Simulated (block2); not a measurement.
# DMRG/ANO-RCC-MB run of CH2S (methanethial), part 2 of 2

block2 0.5.4. Earlier steps stand in the parts before.

## Step 3: The distorted shape: a single-point energy at DMRG/ANO-RCC-MB

Input file make_fcidump.py:

```python
from pyscf import ao2mo, cc, dft, gto, mcscf, mp, scf
from pyscf.tools import fcidump

geom = """
C     -0.083565    -0.005444     0.114984
S      1.326245     0.486416     0.704544
H     -0.946925    -0.144104     0.752194
H     -0.236060    -0.243640    -1.097260
"""
mol = gto.M(
    atom=geom,
    basis="ano-rcc-mb",
    spin=0,
    verbose=3,
)
print("basis functions = %d" % (mol.nao))
mf = scf.RHF(mol)
mf.conv_tol = 1e-10
mf.max_cycle = 200
mf.kernel()
if not mf.converged:
    mf = mf.newton().run(mf.mo_coeff, mf.mo_occ)
print("E(HF) = %.10f" % (mf.e_tot))
# single-reference ladder for comparison
ref = mf
pt = mp.MP2(ref, frozen=6).run()
mycc = cc.CCSD(ref, frozen=6)
mycc.max_cycle = 150
mycc.kernel()
print(f"E(MP2) = {pt.e_tot:.10f}")
if mycc.converged:
    print("CCSD total energy = %.10f" % (mycc.e_tot))
    print(f"E(CCSD(T)) = {mycc.e_tot + mycc.ccsd_t():.10f}")
    print("T1 = %.4f" % (mycc.get_t1_diagnostic()))
# a few density functionals on the same geometry and basis
ks = dft.RKS(mol, xc="hse06").set(conv_tol=1e-9, verbose=3).run()
if ks.converged:
    print(f"E(HSE06) = {ks.e_tot:.8f}")
ks = dft.RKS(mol, xc="pbe").set(conv_tol=1e-9, verbose=3).run()
if ks.converged:
    print(f"E(PBE) = {ks.e_tot:.8f}")
ks = dft.RKS(mol, xc="wb97x").set(conv_tol=1e-9, verbose=3).run()
if ks.converged:
    print("E(wB97X) = %.8f" % (ks.e_tot))
# write the integrals of the correlated orbitals
cas = mcscf.CASCI(mf, 10, 12)
h1, ecore = cas.get_h1eff()
fcidump.from_integrals("FCIDUMP", h1, cas.get_h2eff(), 10, 12, nuc=ecore, ms=0)
# exact diagonalisation in the same space
ci = mcscf.CASCI(mf, 10, (6, 6))
ci.fix_spin_(ss=0)
ci.fcisolver.conv_tol = 1e-10
ci.fcisolver.max_cycle = 200
ci.kernel()
print(f"FCI energy = {ci.e_tot:.10f}")
```

Input file input.conf:

```
sym c1
orbitals FCIDUMP
nelec 12
spin 0
irrep 1
occ 2 2 2 2 2 2 0 0 0 0
cbias 0.2
schedule
0 50 1E-09 1E-04
3 75 1E-09 1E-04
6 100 1E-09 1E-05
9 100 1E-10 0.0
end
maxiter 15
sweep_tol 1E-06
fiedler
mem 1g
num_thrds 1
prefix ./tmp
outputlevel 2
onepdm
```

Launch:

```bash
python make_fcidump.py && block2main input.conf
```

The log of the run:

```text
$ python make_fcidump.py
basis functions = 16
converged SCF energy = -436.124000719497
E(HF) = -436.1240007195
E(RMP2) = -436.218480702267  E_corr = -0.0944799827701815
E(SCS-RMP2) = -436.223154702032  E_corr = -0.0991539825350574
E(CCSD) = -436.2402069593871  E_corr = -0.1162062398904585
E(MP2) = -436.2184807023
CCSD total energy = -436.2402069594
CCSD(T) correction = -0.00121433863463993
E(CCSD(T)) = -436.2414212980
T1 = 0.0127
converged SCF energy = -436.919274822574
E(HSE06) = -436.91927482
converged SCF energy = -436.870933185361
E(PBE) = -436.87093319
converged SCF energy = -437.070805054448
E(wB97X) = -437.07080505
CASCI E = -436.242106252369  E(CI) = -31.0639201262240  S^2 = 0.0000000
FCI energy = -436.2421062524

$ block2main input.conf

********************************** INPUT START **********************************
sym                                                             c1
orbitals                                                   FCIDUMP
nelec                                                           12
spin                                                             0
irrep                                                            1
occ                                            2 2 2 2 2 2 0 0 0 0
cbias                                                          0.2
maxiter                                                         15
sweep_tol                                                    1E-06
fiedler
mem                                                             1g
num_thrds                                                        1
prefix                                                       ./tmp
outputlevel                                                      2
onepdm
schedule                  Sweep   0-   2 : Mmps =    50 Noise =    0.0001 DavTol =     1e-09
                          Sweep   3-   5 : Mmps =    75 Noise =    0.0001 DavTol =     1e-09
                          Sweep   6-   8 : Mmps =   100 Noise =     1e-05 DavTol =     1e-09
                          Sweep   9-  14 : Mmps =   100 Noise =         0 DavTol =     1e-10
********************************** INPUT END   **********************************

SPIN ADAPTED - REAL DOMAIN - DOUBLE PREC
qc mpo type =  QCTypes.Conventional
 UseMainStack = 0 MinDiskUsage = 1 MinMemUsage = 0 IBuf = 0 OBuf = 0
 FPCompression: prec = 1.00e-16 chunk = 1024
 IMain = 0 B / 66.8 MB DMain = 0 B / 343 MB ISeco = 0 B / 28.6 MB DSeco = 0 B / 515 MB
 OpenMP = 1 TBB = 0 BLIS = 0 MKL = GNU 2024.0.2 SeqType = Tasked AlignType = None MKLIntLen = 4
 THREADING = 2 layers : Global | Operator BatchedGEMM
 NUMBER : Global = 1 Operator = 1 Quanta = 0 MKL = 1
 COMPLEX = 1 SINGLE-PREC = 1 KSYMM = 0
using fiedler reorder =  [5 9 2 8 7 3 1 0 6 4]
read integral finished 0.01503893600010997
integral sym error =            0
MinMPOMemUsage =  False
MPS =  CCRRRRRRRR 0 2 < N=12 S=0 PG=0 >
GS INIT MPS BOND DIMS =       1     3    10    35    55    54    55    35    10     3     1
pre-mpo memory usage =  167 MB
build mpo start ...
build mpo finished ... Tread = 0.000 Twrite = 0.000 T = 0.013
simpl mpo start ...
simpl mpo finished ... Tread = 0.000 Twrite = 0.000 T = 0.033
GS MPO BOND DIMS =      15    22    33    48    67    48    33    22    15     1
build 1pdm mpo 0.12245280799993452
build identity mpo 0.12424658300005831
memory usage =  175 MB
para mpo finished 0.12631790499995077
Environment initialization | Nsites =    10 | Center =     0
 INIT-R <-- Site =    7 ..  Bmem =   248 B Rmem =   248 B T = 0.00
 INIT-R <-- Site =    6 ..  Bmem = 2.98 KB Rmem = 2.98 KB T = 0.00
 INIT-R <-- Site =    5 ..  Bmem = 43.6 KB Rmem = 43.6 KB T = 0.01
 INIT-R <-- Site =    4 ..  Bmem =  696 KB Rmem =  320 KB T = 0.03
 INIT-R <-- Site =    3 ..  Bmem = 1.86 MB Rmem =  183 KB T = 0.03
 INIT-R <-- Site =    2 ..  Bmem = 1.48 MB Rmem =  122 KB T = 0.02
 INIT-R <-- Site =    1 ..  Bmem =  912 KB Rmem = 43.6 KB T = 0.01
 INIT-R <-- Site =    0 ..  Bmem =  266 KB Rmem = 2.98 KB T = 0.01
Time init sweep =        0.109 | MaxBmem = 1.86 MB | MaxRmem =  183 KB
 | Tread = 0.000 | Twrite = 0.011 | Tfpread = 0.000 | Tfpwrite = 0.003 | data = 663 KB | cpsd = 525 KB | Tasync = 0.000

env init finished 0.2546455720000722

[... 3 lines left out ...]
 --> Site =    2-   3 .. Mmps =   35 Ndav =  24 E =   -435.4412065675 Error = 0.00e+00 FLOPS = 6.64e+08 Tdav = 0.04 T = 0.06
[... 2 lines left out ...]
 --> Site =    5-   6 .. Mmps =   50 Ndav =  25 E =   -436.1848917514 Error = 5.76e-08 FLOPS = 8.57e+08 Tdav = 0.09 T = 0.14
[... 2 lines left out ...]
 --> Site =    8-   9 .. Mmps =   12 Ndav =   1 E =   -436.1848917478 Error = 2.82e-18 FLOPS = 1.93e+08 Tdav = 0.00 T = 0.01
[... 11 lines left out ...]
 <-- Site =    6-   7 .. Mmps =   34 Ndav =   2 E =   -436.1848917490 Error = 0.00e+00 FLOPS = 4.63e+08 Tdav = 0.00 T = 0.02
[... 2 lines left out ...]
 <-- Site =    3-   4 .. Mmps =   50 Ndav =  11 E =   -436.2417789409 Error = 2.07e-05 FLOPS = 1.18e+09 Tdav = 0.07 T = 0.11
[... 2 lines left out ...]
 <-- Site =    0-   1 .. Mmps =   12 Ndav =   1 E =   -436.2417346316 Error = 2.96e-16 FLOPS = 2.71e+08 Tdav = 0.00 T = 0.01
[... 11 lines left out ...]
 --> Site =    2-   3 .. Mmps =   35 Ndav =   3 E =   -436.2417347643 Error = 0.00e+00 FLOPS = 6.66e+08 Tdav = 0.01 T = 0.02
[... 2 lines left out ...]
 --> Site =    5-   6 .. Mmps =   50 Ndav =   8 E =   -436.2420261291 Error = 9.97e-07 FLOPS = 1.15e+09 Tdav = 0.04 T = 0.09
[... 2 lines left out ...]
 --> Site =    8-   9 .. Mmps =   12 Ndav =   1 E =   -436.2420254964 Error = 1.20e-17 FLOPS = 2.89e+08 Tdav = 0.00 T = 0.01
[... 11 lines left out ...]
 <-- Site =    6-   7 .. Mmps =   35 Ndav =   2 E =   -436.2420255032 Error = 0.00e+00 FLOPS = 2.57e+08 Tdav = 0.01 T = 0.04
[... 2 lines left out ...]
 <-- Site =    3-   4 .. Mmps =   75 Ndav =   7 E =   -436.2420990603 Error = 2.64e-06 FLOPS = 1.86e+09 Tdav = 0.06 T = 0.11
[... 2 lines left out ...]
 <-- Site =    0-   1 .. Mmps =   12 Ndav =   1 E =   -436.2420944270 Error = 4.56e-17 FLOPS = 4.16e+08 Tdav = 0.00 T = 0.01
[... 11 lines left out ...]
 --> Site =    2-   3 .. Mmps =   35 Ndav =   2 E =   -436.2420944281 Error = 0.00e+00 FLOPS = 9.86e+08 Tdav = 0.00 T = 0.04
[... 2 lines left out ...]
 --> Site =    5-   6 .. Mmps =   75 Ndav =   4 E =   -436.2420928784 Error = 1.89e-07 FLOPS = 1.99e+09 Tdav = 0.02 T = 0.12
[... 2 lines left out ...]
 --> Site =    8-   9 .. Mmps =   12 Ndav =   1 E =   -436.2420927618 Error = 1.45e-18 FLOPS = 2.95e+08 Tdav = 0.00 T = 0.02
[... 11 lines left out ...]
 <-- Site =    6-   7 .. Mmps =   35 Ndav =   2 E =   -436.2420927629 Error = 0.00e+00 FLOPS = 7.69e+08 Tdav = 0.01 T = 0.03
[... 2 lines left out ...]
 <-- Site =    3-   4 .. Mmps =   75 Ndav =   5 E =   -436.2420995325 Error = 2.67e-06 FLOPS = 1.34e+09 Tdav = 0.06 T = 0.15
[... 2 lines left out ...]
 <-- Site =    0-   1 .. Mmps =   12 Ndav =   1 E =   -436.2420948122 Error = 2.36e-18 FLOPS = 4.24e+08 Tdav = 0.00 T = 0.02
[... 11 lines left out ...]
 --> Site =    2-   3 .. Mmps =   35 Ndav =   2 E =   -436.2420948133 Error = 0.00e+00 FLOPS = 1.11e+09 Tdav = 0.00 T = 0.04
[... 2 lines left out ...]
 --> Site =    5-   6 .. Mmps =  100 Ndav =   4 E =   -436.2421044725 Error = 8.57e-09 FLOPS = 1.96e+09 Tdav = 0.04 T = 0.14
[... 2 lines left out ...]
 --> Site =    8-   9 .. Mmps =   12 Ndav =   1 E =   -436.2421044705 Error = 6.06e-18 FLOPS = 2.15e+08 Tdav = 0.00 T = 0.02
[... 11 lines left out ...]
 <-- Site =    6-   7 .. Mmps =   35 Ndav =   1 E =   -436.2421044705 Error = 0.00e+00 FLOPS = 9.15e+08 Tdav = 0.00 T = 0.06
[... 2 lines left out ...]
 <-- Site =    3-   4 .. Mmps =  100 Ndav =   4 E =   -436.2421053484 Error = 2.04e-07 FLOPS = 2.02e+09 Tdav = 0.04 T = 0.11
[... 2 lines left out ...]
 <-- Site =    0-   1 .. Mmps =   12 Ndav =   1 E =   -436.2421049893 Error = 1.05e-16 FLOPS = 4.07e+08 Tdav = 0.00 T = 0.01
[... 11 lines left out ...]
 --> Site =    2-   3 .. Mmps =   35 Ndav =   1 E =   -436.2421049893 Error = 0.00e+00 FLOPS = 1.00e+09 Tdav = 0.00 T = 0.04
 --> Site =    3-   4 .. Mmps =  100 Ndav =   4 E =   -436.2421053484 Error = 9.19e-08 FLOPS = 2.08e+09 Tdav = 0.04 T = 0.10
 --> Site =    4-   5 .. Mmps =  100 Ndav =   4 E =   -436.2421059717 Error = 5.24e-07 FLOPS = 2.99e+09 Tdav = 0.12 T = 0.23
 --> Site =    5-   6 .. Mmps =  100 Ndav =   3 E =   -436.2421045873 Error = 8.58e-09 FLOPS = 2.12e+09 Tdav = 0.03 T = 0.12
 --> Site =    6-   7 .. Mmps =  100 Ndav =   1 E =   -436.2421045847 Error = 1.09e-10 FLOPS = 8.26e+08 Tdav = 0.00 T = 0.05
 --> Site =    7-   8 .. Mmps =   44 Ndav =   1 E =   -436.2421045847 Error = 4.16e-14 FLOPS = 6.93e+08 Tdav = 0.00 T = 0.02
 --> Site =    8-   9 .. Mmps =   12 Ndav =   1 E =   -436.2421045847 Error = 7.23e-18 FLOPS = 9.23e+07 Tdav = 0.00 T = 0.02
[... 5 lines left out ...]
 | Trot = 0.015 | Tctr = 0.016 | Tint = 0.004 | Tmid = 0.021 | Tdctr = 0.004 | Tdiag = 0.008 | Tinfo = 0.008
 | Teff = 0.202 | Tprt = 0.030 | Teig = 0.206 | Tblk = 0.529 | Tmve = 0.086 | Tdm = 0.002 | Tsplt = 0.009 | Tsvd = 0.000 | Torth = 0.000

Sweep =    9 | Direction = backward | Bond dimension =  100 | Noise =  0.00e+00 | Dav threshold =  1.00e-10
 <-- Site =    8-   9 .. Mmps =    3 Ndav =   1 E =   -436.2421045847 Error = 0.00e+00 FLOPS = 2.04e+08 Tdav = 0.00 T = 0.01
 <-- Site =    7-   8 .. Mmps =   10 Ndav =   1 E =   -436.2421045847 Error = 0.00e+00 FLOPS = 6.55e+08 Tdav = 0.00 T = 0.02
 <-- Site =    6-   7 .. Mmps =   35 Ndav =   2 E =   -436.2421045848 Error = 0.00e+00 FLOPS = 9.84e+08 Tdav = 0.01 T = 0.05
 <-- Site =    5-   6 .. Mmps =  100 Ndav =   3 E =   -436.2421045874 Error = 6.21e-13 FLOPS = 1.89e+09 Tdav = 0.03 T = 0.10
 <-- Site =    4-   5 .. Mmps =  100 Ndav =   6 E =   -436.2421059785 Error = 1.98e-07 FLOPS = 3.52e+09 Tdav = 0.16 T = 0.27
 <-- Site =    3-   4 .. Mmps =  100 Ndav =   5 E =   -436.2421054643 Error = 7.30e-08 FLOPS = 2.22e+09 Tdav = 0.05 T = 0.12
 <-- Site =    2-   3 .. Mmps =   35 Ndav =   3 E =   -436.2421052306 Error = 4.65e-18 FLOPS = 1.14e+09 Tdav = 0.01 T = 0.06
 <-- Site =    1-   2 .. Mmps =   10 Ndav =   1 E =   -436.2421052306 Error = 6.66e-18 FLOPS = 2.30e+08 Tdav = 0.00 T = 0.02
 <-- Site =    0-   1 .. Mmps =    3 Ndav =   1 E =   -436.2421052306 Error = 4.10e-19 FLOPS = 1.75e+07 Tdav = 0.00 T = 0.01
Time elapsed =      5.796 | E =    -436.2421059785 | DE = -6.71e-09 | DW = 1.98163e-07
Time sweep =        0.650 | 734 MFLOP/SWP
 | Dmem = 1.38 MB (11%) | Imem = 73.6 KB (96%) | Hmem = 8.18 MB | Wmem = 84.3 KB | Pmem = 0 B
 | Tread = 0.011 | Twrite = 0.010 | Tfpread = 0.010 | Tfpwrite = 0.007 | Tmporead = 0.000
 | data = 2.07 MB | cpsd = 1.57 MB | Tasync = 0.000
 | Trot = 0.024 | Tctr = 0.003 | Tint = 0.004 | Tmid = 0.017 | Tdctr = 0.002 | Tdiag = 0.007 | Tinfo = 0.006
 | Teff = 0.205 | Tprt = 0.000 | Teig = 0.265 | Tblk = 0.566 | Tmve = 0.083 | Tdm = 0.001 | Tsplt = 0.007 | Tsvd = 0.000 | Torth = 0.000

Final canonical form =  CRRRRRRRRR 0
DMRG Energy = -436.242105978463883
npdm string = ['(C+D)0']

Build NPDM MPO | Nsites =    10 | Nmaxops =  2 | SymbolFree = T | Cutoff = 0.00e+00
 Site =     0 /    10 .. L =        4 R =        1 M =            0 Tmid = 0.000 T = 0.000
 Site =     1 /    10 .. L =        4 R =       19 M =           19 Tmid = 0.000 T = 0.000
 Site =     2 /    10 .. L =        4 R =       17 M =           17 Tmid = 0.000 T = 0.000
 Site =     3 /    10 .. L =        4 R =       15 M =           15 Tmid = 0.000 T = 0.000
 Site =     4 /    10 .. L =        4 R =       13 M =           13 Tmid = 0.000 T = 0.000
 Site =     5 /    10 .. L =        4 R =       11 M =           11 Tmid = 0.000 T = 0.000
 Site =     6 /    10 .. L =        4 R =        9 M =            9 Tmid = 0.000 T = 0.000
 Site =     7 /    10 .. L =        4 R =        7 M =            7 Tmid = 0.000 T = 0.000
 Site =     8 /    10 .. L =        4 R =        5 M =            5 Tmid = 0.000 T = 0.000
 Site =     9 /    10 .. L =        1 R =        4 M =            4 Tmid = 0.000 T = 0.000
Ttotal =      0.000

Environment initialization | Nsites =    10 | Center =     0
 INIT-R <-- Site =    7 ..  Bmem =    80 B Rmem =    80 B T = 0.00
 INIT-R <-- Site =    6 ..  Bmem =    80 B Rmem =   800 B T = 0.00
 INIT-R <-- Site =    5 ..  Bmem =   800 B Rmem = 11.2 KB T = 0.00
 INIT-R <-- Site =    4 ..  Bmem = 11.2 KB Rmem =  112 KB T = 0.00
 INIT-R <-- Site =    3 ..  Bmem =  112 KB Rmem =  136 KB T = 0.00
 INIT-R <-- Site =    2 ..  Bmem =  136 KB Rmem =  149 KB T = 0.00
 INIT-R <-- Site =    1 ..  Bmem =  149 KB Rmem = 24.3 KB T = 0.00
 INIT-R <-- Site =    0 ..  Bmem = 24.3 KB Rmem = 2.66 KB T = 0.00
Time init sweep =        0.019 | MaxBmem =  136 KB | MaxRmem =  149 KB
 | Tread = 0.000 | Twrite = 0.004 | Tfpread = 0.000 | Tfpwrite = 0.002 | data = 436 KB | cpsd = 339 KB | Tasync = 0.000

Expectation | Direction =  forward | BRA bond dimension =  100 | KET bond dimension =  100
 --> Site =    0-   1 .. Nterms =           19 Error =  0.000000000000/ 0.000000000000 FLOPS = 2.15e+06 Tmult = 0.00 T = 0.01
 --> Site =    1-   2 .. Nterms =           17 Error =  0.000000000000/ 0.000000000000 FLOPS = 1.30e+07 Tmult = 0.00 T = 0.02
 --> Site =    2-   3 .. Nterms =           15 Error =  0.000000000000/ 0.000000000000 FLOPS = 3.13e+08 Tmult = 0.00 T = 0.02
 --> Site =    3-   4 .. Nterms =           13 Error =  0.000000000000/ 0.000000000000 FLOPS = 1.11e+09 Tmult = 0.00 T = 0.02
 --> Site =    4-   5 .. Nterms =           11 Error =  0.000000000000/ 0.000000000000 FLOPS = 3.05e+09 Tmult = 0.00 T = 0.03
 --> Site =    5-   6 .. Nterms =            9 Error =  0.000000000000/ 0.000000000000 FLOPS = 1.85e+09 Tmult = 0.00 T = 0.03
 --> Site =    6-   7 .. Nterms =            7 Error =  0.000000000000/ 0.000000000000 FLOPS = 5.35e+08 Tmult = 0.00 T = 0.02
 --> Site =    7-   8 .. Nterms =            5 Error =  0.000000000000/ 0.000000000000 FLOPS = 3.36e+08 Tmult = 0.00 T = 0.02
 --> Site =    8-   9 .. Nterms =            4 Error =  0.000000000000/ 0.000000000000 FLOPS = 1.01e+06 Tmult = 0.00 T = 0.02
Time elapsed =      0.203
Time sweep =        0.203 | 6.23 MFLOP/SWP
 | Dmem = 232 KB (35%) | Imem = 14.8 KB (92%) | Hmem = 1.97 MB | Wmem = 83.5 KB | MaxBmem = 45.3 KB | MaxRmem = 48.3 KB
 | Tread = 0.002 | Twrite = 0.014 | Tfpread = 0.002 | Tfpwrite = 0.001 | data = 191 KB | cpsd = 136 KB | Tasync = 0.000
 | Trot = 0.003 | Tctr = 0.000 | Tint = 0.000 | Tmid = 0.000 | Tdctr = 0.000 | Tdiag = 0.002 | Tinfo = 0.005
 | Teff = 0.020 | Texpt = 0.013 | Tblk = 0.165 | Tmve = 0.036

NPDM Sorting | Nsites =    10 | Nmaxops =  2 | DotSite = 2 | SymbolFree = T | Compressed = T | LowMem = F | Mem = 800 B
 Site =     0 ..  T = 0.000
 Site =     1 ..  T = 0.000
 Site =     2 ..  T = 0.000
 Site =     3 ..  T = 0.000
 Site =     4 ..  T = 0.000
 Site =     5 ..  T = 0.000
 Site =     6 ..  T = 0.000
 Site =     7 ..  T = 0.000
 Site =     8 ..  T = 0.000
Ttotal =      0.000

DMRG OCC =   1.988 1.981 1.972 1.973 1.885 1.992 0.119 0.036 0.031 0.022
```

Run time: 38 s. Hardware: 1 thread of Intel Xeon at 2.50GHz (Skylake/Cascade Lake), shared host; peak memory 0.19 GiB.

## Step 4: Summary of results

The summary covers parts 1 to 2.

Level: DMRG/ANO-RCC-MB, 6 core orbitals frozen.

| quantity | value |
| --- | --- |
| run 1, DMRG/ANO-RCC-MB: total energy | -436.23972 Eh |
| run 1, DMRG/ANO-RCC-MB: T1 diagnostic of the CCSD step | 0.011 |
| distorted shape: total energy | -436.24211 Eh |
| distorted shape: T1 diagnostic of the CCSD step | 0.013 |
| energy change with the C1–H4 bond stretched from 1.082 to 1.245 Å | -0.065 eV |

**Reading.** With the C1–H4 bond stretched from 1.082 to 1.245 Å the energy falls by 0.06 eV (6.3 kJ/mol). The first shape isn't relaxed at this level, so the change isn't measured from a minimum. The minimal basis adds a large error of its own. The basis (run 1, DMRG/ANO-RCC-MB) was made for a relativistic Hamiltonian, but the run is non-relativistic. The basis (distorted shape) was made for a relativistic Hamiltonian, but the run is non-relativistic.
